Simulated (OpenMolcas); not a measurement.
**[PH2]− (phosphanide), step by step**

Aim: a series of 9 runs (HF/3-21G, CASSCF(8,6)/3-21G, CASPT2(8,6)/3-21G, CASPT2[IPEA 0](8,6)/3-21G, SC-NEVPT2(8,6)/3-21G, PC-NEVPT2(8,6)/3-21G, MC-PDFT[tPBE](8,6)/3-21G, MRCI(8,6)/3-21G, and more) of [PH2]− (phosphanide). 

The calculation is run with OpenMolcas 26.06.

2 further runs of the same task are left out: 2 set aside as unsound or not needed.

## Step 1: The system as given

The species is [PH2]− (3 atoms), meant as a singlet with charge -1. SMILES: `[PH2-]`. The P1–H2 distance was set to 2.354 Å, away from the relaxed value. At this shape a bond of the SMILES string is far longer than usual.

Bond lengths: P1–H3 1.345 Å. A long bond or contact: P1–H2 2.354 Å.

## Step 2: A single-point energy at HF/3-21G (run 1)

Input file geom.xyz:

```xyz
3

P      0.793921    -1.256441     0.304991
H      0.105590     0.990220     0.165130
H     -0.309499    -1.659511    -0.350239
```

Input file step1.inp:

```
>>> EXPORT MOLCAS_PRINT=2
&GATEWAY
BASLIB=$CurrDir
COORD=geom.xyz
BASIS=3-21G
GROUP=NoSym
&SEWARD
&SCF
CHARGE=-1
PRORBITALS=1 1
```

The basis set 3-21G is read from a file made from the Basis Set Exchange's data (not shown).

Command:

```bash
export MOLCAS_MEM=1860
pymolcas step1.inp > step1.log
```

Output:

```text
--- Start Module: gateway ---
[...]
--- Stop Module: gateway /rc=_RC_ALL_IS_WELL_ ---
--- Start Module: seward ---
[...]
      Basis functions           17
--- Stop Module: seward /rc=_RC_ALL_IS_WELL_ ---
--- Start Module: scf ---
[...]
       Convergence after  13 Iterations
[...]
::    Total SCF energy                               -340.0247116019
[...]
      Total spin, S                                     0.0000000000
[...]
      Total electronic charge=   18.000000
      Total            charge=   -1.000000
[...]
      Dipole Moment (debye):
      Origin of the operator (angstrom)=    0.7392   -1.2001    0.2807
                   X=  2.6674E-01               Y= -3.2460E+00               Z= -2.0147E-01           Total=  3.2631E+00
      Center of Charge (angstrom)
[...]
--- Stop Module: scf /rc=_RC_ALL_IS_WELL_ ---
[...]
```

Run time: 1.3 s. Hardware: 1 thread of Arm Neoverse V2, shared host; peak memory 0.37 GiB.

## Step 3: The energy at CASSCF(8,6)/3-21G (run 2)

geom.xyz is that of step 2.

Input file step2.input:

```
&gateway
  baslib = $CurrDir
  coord = geom.xyz
  basis = 3-21G
  group = NoSym

&seward

&rasscf
  fileorb = $CurrDir/step1.ScfOrb
  spin = 1
  nactel = 8 0 0
  inactive = 5
  ras2 = 6
  orblisting = Nothing
```

The basis set 3-21G is read from a file made from the Basis Set Exchange's data (not shown).

Command:

```bash
export MOLCAS_MEM=1860
pymolcas step2.input > step2.log
```

Output:

```text
--- Start Module: gateway ---
[...]
--- Stop Module: gateway /rc=_RC_ALL_IS_WELL_ ---
--- Start Module: seward ---
[...]
      Basis functions           17
--- Stop Module: seward /rc=_RC_ALL_IS_WELL_ ---
--- Start Module: rasscf ---
[...]
      Number of active orbitals                  6
[...]
      Spin quantum number                      0.0
[...]
      Active orbitals                            6
[...]
      Number of CSFs                           105
[...]
      Number of root(s) required                 1
[...]
      Convergence after 11 iterations
[...]
      printout of CI-coefficients larger than  0.05 for root  1
      energy=    -340.083110
      conf/sym  111111     Coeff  Weight
             1  222200  -0.94756 0.89787
            31  220220   0.29552 0.08733
            52  202202   0.10126 0.01025
      Natural orbitals and occupation numbers for root  1
      sym 1:   1.996323   1.976700   1.822109   1.998397   0.181289   0.025183
      ************************************************************************************************************************
      *                                                    Final results                                                     *
[...]
::    RASSCF root number  1 Total energy:   -340.08310992
[...]
      Total electronic charge=   18.000000
      Total            charge=   -1.000000
[...]
      Dipole Moment (debye):
      Origin of the operator (angstrom)=    0.7392   -1.2001    0.2807
                   X= -2.3613E-01               Y= -1.6869E+00               Z= -3.1251E-01           Total=  1.7318E+00
      Center of Charge (angstrom)
[...]
--- Stop Module: rasscf /rc=_RC_ALL_IS_WELL_ ---
[...]
```

Wall time 1.4 s (1 thread of Arm Neoverse V2, shared host); peak memory 0.37 GiB.

Runs 3 to 8 aren't shown in full; the table further down has their settings and results.

## Step 4: A single-point energy at MRACPF(8,6)/3-21G (run 9)

geom.xyz is that of step 3.

Input file step9.input:

```
&GATEWAY
BasLib=$CurrDir
Coord=geom.xyz
Basis=3-21G
Group=NoSym
&SEWARD
&RASSCF
FileOrb=$CurrDir/step2.RasOrb
Spin=1
Nactel=8 0 0
Inactive=5
Ras2=6
OrbListing=Nothing
&MOTRA
LumOrb
Frozen=5
&GUGA
Electrons=8
Spin=1
Inactive=0
Active=6
CIAll=1
&MRCI
ACPF
```

The basis set 3-21G is read from a file made from the Basis Set Exchange's data (not shown).

Command:

```bash
export MOLCAS_MEM=1860
pymolcas step9.input > step9.log
```

Output:

```text
--- Start Module: gateway ---
[...]
--- Stop Module: gateway /rc=_RC_ALL_IS_WELL_ ---
[...]
      Basis functions           17
[...]
      Number of active orbitals                  6
[...]
      Spin quantum number                      0.0
[...]
      Active orbitals                            6
[...]
      Number of CSFs                           105
[...]
      Number of root(s) required                 1
[...]
      Convergence after  4 iterations
[...]
      printout of CI-coefficients larger than  0.05 for root  1
      energy=    -340.083110
      conf/sym  111111     Coeff  Weight
             1  222200  -0.94756 0.89787
            31  220220   0.29552 0.08733
            52  202202   0.10126 0.01025
      Natural orbitals and occupation numbers for root  1
      sym 1:   1.996323   1.976700   1.822110   1.998397   0.181288   0.025183
      ************************************************************************************************************************
      *                                                    Final results                                                     *
[...]
::    RASSCF root number  1 Total energy:   -340.08310992
[...]
      Dipole Moment (debye):
      Origin of the operator (angstrom)=    0.7392   -1.2001    0.2807
                   X= -2.3612E-01               Y= -1.6869E+00               Z= -3.1250E-01           Total=  1.7318E+00
      Center of Charge (angstrom)
[...]
--- Start Module: guga ---
[...]
--- Start Module: mrci ---
[...]
       USE THE DEFAULT ACPF G-VALUE GFAC=  0.25000000000000000
[...]
    MR ACPF CALCULATION.
[...]
            REFERENCE CI ENERGY:  -340.08310992
[...]
        ACPF CORRELATION ENERGY:    -0.03584317
                    ACPF ENERGY:  -340.11895309
[...]
      Total electronic charge=   18.000000
      Total            charge=   -1.000000
[...]
  ACPF State   1     Total energy:   -340.11895309
[...]
```

Wall time 1.6 s (1 thread of Arm Neoverse V2, shared host); peak memory 0.37 GiB.

## Step 5: Overview of the runs

```csv
run,level,active rule,inactive,energy (Eh),wall time
1,HF/3-21G,–,–,-340.024712,1.3 s
2,"CASSCF(8,6)/3-21G",full valence,5,-340.083110,1.4 s
3,"CASPT2(8,6)/3-21G",full valence,5,-340.112042,1.4 s
4,"CASPT2[IPEA 0](8,6)/3-21G",full valence,5,-340.112475,1.4 s
5,"SC-NEVPT2(8,6)/3-21G",full valence,5,-340.109035,1.4 s
6,"PC-NEVPT2(8,6)/3-21G",full valence,5,-340.109505,1.4 s
7,"MC-PDFT[tPBE](8,6)/3-21G",full valence,5,-340.519622,1.6 s
8,"MRCI(8,6)/3-21G",full valence,5,-340.118395,1.6 s
9,"MRACPF(8,6)/3-21G",full valence,5,-340.118953,1.6 s
```

## Step 6: What came out

| quantity | value |
| --- | --- |
| run 9, MRACPF(8,6)/3-21G: total energy | -340.11895 Eh |

**Reading.** Below the HF energy at the same shape and in the same basis (3-21G): CASSCF(8,6) -58.4 mEh; CASPT2(8,6) -87.3 mEh; CASPT2[IPEA 0](8,6) -87.8 mEh; SC-NEVPT2(8,6) -84.3 mEh; PC-NEVPT2(8,6) -84.8 mEh; MRCI(8,6) -93.7 mEh. Active-space methods hold only the correlation inside their space unless a perturbation or CI step follows. All runs together took 13 s, the longest 1.6 s.
